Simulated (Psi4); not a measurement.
# Si3H8 (trisilane) at r2SCAN/6-31G(d) (spherical functions)

What is the vertical singlet–triplet gap of Si3H8 (trisilane) at r2SCAN/6-31G* (spherical functions)? Input form: a Python script.

Program for the calculation: Psi4 1.11.

## (1) The molecule

Si3H8: 11 atoms, total charge 0, spin state singlet. SMILES: `[SiH3][SiH2][SiH3]`. The coordinates come from a PBE0-D4/def2-TZVP relaxation.

Bond lengths: Si1–Si2 2.338 Å, Si2–Si3 2.338 Å, Si1–H4 1.488 Å, Si1–H5 1.488 Å, Si1–H6 1.488 Å, Si2–H7 1.490 Å, Si2–H8 1.490 Å, Si3–H9 1.488 Å, Si3–H10 1.488 Å, Si3–H11 1.488 Å. Some angles: Si1–Si2–Si3 110.4°, Si1–Si2–H7 109.6°, Si1–Si2–H8 109.6°, Si3–Si2–H7 109.6°, Si3–Si2–H8 109.6°, Si2–Si1–H4 111.2°, Si2–Si1–H5 109.8°, Si2–Si1–H6 109.8°, Si2–Si3–H9 109.8°, Si2–Si3–H10 109.8°.

## (2) Energy and gradient at r2SCAN/6-31G(d) (spherical functions)

h8si3.xyz

```xyz
11
H8Si3
Si    -1.292570     1.366730    -0.525270
Si    -0.462570    -0.807300    -0.296320
Si     1.631930    -0.774400     0.742750
H     -2.625850     1.367720    -1.185120
H     -0.354030     2.180440    -1.344070
H     -1.422540     2.000090     0.814640
H     -0.343400    -1.440160    -1.640160
H     -1.410380    -1.620800     0.516390
H      1.515950    -0.154940     2.090430
H      2.583820     0.031780    -0.068050
H      2.179610    -2.149160     0.894770
```

h8si3.py

```python
import psi4

psi4.set_memory('2200 MB')
psi4.set_num_threads(1)
psi4.set_output_file('run.log', False)

with open('h8si3.xyz') as f:
    atoms = ''.join(f.readlines()[2:])
geom = psi4.geometry('0 1\n' + atoms + 'symmetry c1')

options = {'basis': '6-31G*', 'puream': True, 'e_convergence': 1e-09, 'd_convergence': 1e-08, 'scf_type': 'pk', 'dft_radial_points': 99, 'dft_spherical_points': 590}
psi4.set_options(options)

energy_value, wavefunction = psi4.gradient("r2scan", molecule=geom, return_wfn=True)
psi4.oeprop(wavefunction, "WIBERG_LOWDIN_INDICES", "LOWDIN_CHARGES", "MULLIKEN_CHARGES", title="R2SCAN")
print('gradient / Eh bohr^-1')
print(energy_value.np.round(6))
print(f'energy = {wavefunction.energy():.10f} Eh')
```

Launch:

```sh
$ python h8si3.py
```

run.log:

```text
[...]
  Running in c1 symmetry.
[...]
  Nuclear repulsion =  193.117837117706443
[...]
  Multiplicity = 1
[...]
  Nalpha       = 25
  Nbeta        = 25
[...]
    Number of basis functions: 70
[...]
   @RKS iter   1:  -873.03835044253378   -4.72460e-01   4.27738e-03 DIIS/ADIIS
[...]
   @RKS iter  10:  -873.12312306599631    3.41061e-13   1.40462e-09 DIIS
[...]
  @RKS Final Energy:  -873.12312306599631
   => Energetics <=
    Nuclear Repulsion Energy =            193.1178371177064435
    One-Electron Energy =               -1593.4240235459865289
    Two-Electron Energy =                 592.8092368079841208
    DFT Exchange-Correlation Energy =     -65.6261734457002746
    Empirical Dispersion Energy =           0.0000000000000000
    VV10 Nonlocal Energy =                  0.0000000000000000
    Total Energy =                       -873.1231230659963103
[...]
 Multipole Moments:
 ------------------------------------------------------------------------------------
     Multipole            Electronic (a.u.)      Nuclear  (a.u.)        Total (a.u.)
 ------------------------------------------------------------------------------------
 L = 1.  Multiply by 2.5417464519 to convert [e a0] to [Debye]
 Dipole X            :         -0.3967147            0.3860525           -0.0106622
 Dipole Y            :         -0.6921913            0.6736078           -0.0185834
 Dipole Z            :         -0.2538303            0.2470364           -0.0067939
 Magnitude           :                                                    0.0224763
[...]
  -Total Gradient:
     Atom            X                  Y                   Z
    ------   -----------------  -----------------  -----------------
       1       -0.000264540916     0.001700265509     0.000009601609
       2       -0.000960513572    -0.001679148153    -0.000614981281
       3        0.001478797558     0.000418379377     0.000765529623
       4        0.001031412970    -0.000455961109     0.000471977650
       5       -0.000471681535    -0.000948440870     0.000533040332
       6        0.000196071241    -0.000836257760    -0.000820663359
       7        0.000195505520     0.000909417155     0.001081352067
       8        0.000914278659     0.001029555927    -0.000366885853
       9       -0.000328584918    -0.000449325013    -0.001045311901
      10       -0.000998186625    -0.000563373534     0.000304972223
      11       -0.000790577809     0.000878384500    -0.000317284529
[...]
```

Standard output:

```text
gradient / Eh bohr^-1
[[-2.650e-04  1.700e-03  1.000e-05]
 [-9.610e-04 -1.679e-03 -6.150e-04]
 [ 1.479e-03  4.180e-04  7.660e-04]
 [ 1.031e-03 -4.560e-04  4.720e-04]
 [-4.720e-04 -9.480e-04  5.330e-04]
 [ 1.960e-04 -8.360e-04 -8.210e-04]
 [ 1.960e-04  9.090e-04  1.081e-03]
 [ 9.140e-04  1.030e-03 -3.670e-04]
 [-3.290e-04 -4.490e-04 -1.045e-03]
 [-9.980e-04 -5.630e-04  3.050e-04]
 [-7.910e-04  8.780e-04 -3.170e-04]]
energy = -873.1231230660 Eh
```

It took 52 s on 1 thread of AMD EPYC 7R43 (Zen 3), shared host; peak memory 1.5 GiB.

## (3) The triplet: a single-point energy at U-r2SCAN/6-31G(d) (spherical functions)

job.py

```python
import psi4

psi4.set_memory('2200 MB')
psi4.set_num_threads(1)
psi4.core.set_output_file('run.log', False)

mol = psi4.geometry("""
0 3
Si
Si 1 2.338317
Si 2 2.338307 1 110.38789
H 1 1.487629 2 111.23392 3 179.99075
H 1 1.487755 4 108.71795 2 121.00163
H 1 1.487749 4 108.71749 5 117.98517
H 2 1.490174 3 109.57709 1 120.7585
H 2 1.490176 7 108.11022 1 119.37557
H 3 1.487758 2 109.78916 7 -179.46986
H 3 1.487756 9 108.53752 2 120.00969
H 3 1.487625 10 108.71757 9 -118.09868
symmetry c1
no_reorient
no_com
""")

psi4.set_options({
    'basis': '6-31G*',
    'reference': 'uks',
    'puream': True,
    'e_convergence': 1e-09,
    'd_convergence': 1e-08,
    'scf_type': 'pk',
    'dft_radial_points': 99,
    'dft_spherical_points': 590,
    'maxiter': 100,
})

e, wfn = psi4.energy('r2scan', molecule=mol, return_wfn=True)
print('E =', round(e, 9))
```

Launch:

```sh
$ python job.py
```

run.log:

```text
[...]
  Running in c1 symmetry.
[...]
  Nuclear repulsion =  193.117816004101229
[...]
  Multiplicity = 3
[...]
  Nalpha       = 26
  Nbeta        = 24
[...]
    Number of basis functions: 70
[...]
   @UKS iter   1:  -872.82358346106423   -2.57694e-01   3.99111e-03 ADIIS/DIIS
[...]
   @UKS iter  16:  -872.89860830174302   -1.22782e-11   7.30428e-09 DIIS
[...]
   @S^2 Observed:                2.006099228E+00
[...]
    Orbital Energies [Eh]
    ---------------------
    Alpha Occupied:
       1A    -65.847333     2A    -65.831719     3A    -65.831707
       4A     -5.230308     5A     -5.216026     6A     -5.216012
       7A     -3.577769     8A     -3.569555     9A     -3.569072
      10A     -3.561047    11A     -3.561040    12A     -3.555852
      13A     -3.555849    14A     -3.555695    15A     -3.555694
      16A     -0.579785    17A     -0.525076    18A     -0.475355
      19A     -0.363421    20A     -0.351796    21A     -0.340116
      22A     -0.335153    23A     -0.324325    24A     -0.313035
      25A     -0.307302    26A     -0.052571
    Alpha Virtual:
[...]
  @UKS Final Energy:  -872.89860830174302
   => Energetics <=
    Nuclear Repulsion Energy =            193.1178160041012291
    One-Electron Energy =               -1592.3556944186145756
    Two-Electron Energy =                 591.9242352063686212
    DFT Exchange-Correlation Energy =     -65.5849650935983561
    Empirical Dispersion Energy =           0.0000000000000000
    VV10 Nonlocal Energy =                  0.0000000000000000
    Total Energy =                       -872.8986083017430246
[...]
 Multipole Moments:
 ------------------------------------------------------------------------------------
     Multipole            Electronic (a.u.)      Nuclear  (a.u.)        Total (a.u.)
 ------------------------------------------------------------------------------------
 L = 1.  Multiply by 2.5417464519 to convert [e a0] to [Debye]
 Dipole X            :          0.0001971           -0.0002493           -0.0000522
 Dipole Y            :          0.6951705           -0.6689757            0.0261948
 Dipole Z            :          0.4832680           -0.4650621            0.0182059
 Magnitude           :                                                    0.0319002
[...]
```

The script printed:

```text
E = -872.898608302
```

Wall time 94 s (1 thread of AMD EPYC 7R43 (Zen 3), shared host); peak memory 1.5 GiB.

## (4) Results

Level: r2SCAN/6-31G* (spherical functions).

| quantity | value |
| --- | --- |
| singlet: total energy | -873.12312 Eh |
| singlet: dipole moment | 0.06 D |
| singlet: HOMO energy | -7.19 eV |
| singlet: LUMO energy | -0.37 eV |
| singlet: HOMO–LUMO gap | 6.82 eV |
| singlet: largest force on an atom | 0.104 eV/Å |
| triplet: total energy | -872.89861 Eh |
| triplet: dipole moment | 0.08 D |
| triplet: HOMO energy (highest over α and β) | -1.43 eV |
| triplet: ⟨S²⟩ | 2.006 |
| vertical energy of the triplet above the singlet | 6.109 eV |

At this shape the triplet lies 6.11 eV (589 kJ/mol) above the singlet. Mulliken charges (singlet) run from -0.04 on H10 to +0.16 on Si1; they depend strongly on the basis.
